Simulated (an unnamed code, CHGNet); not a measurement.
# Lattice parameter c of 1T (CdI2-type) TiTe2 at several levels of theory

No measured value is used here.

**Question.** Put these levels in order of the lattice parameter c that they give for 1T (CdI2-type) TiTe2, smallest first: CHGNet 0.3.0 (CHGNet), CHGNet-r²SCAN (CHGNet), LDA (unnamed code), r²SCAN+rVV10 (unnamed code).

**Answer.** LDA (6.340 Å), r²SCAN+rVV10 (6.616 Å), CHGNet-r²SCAN (7.440 Å), CHGNet 0.3.0 (7.503 Å)

LDA: the cell comes from a level without a dispersion term, which matters for the spacing of layers, chains or molecules. Cutoffs and k meshes differ between the levels. The unnamed code's density-functional and Hartree–Fock values are scalar-relativistic unless marked +SOC, with PAW data made under PBE.

Machine-learned potentials (CHGNet 0.3.0, CHGNet-r²SCAN) are trained on DFT data, which may include these solids.
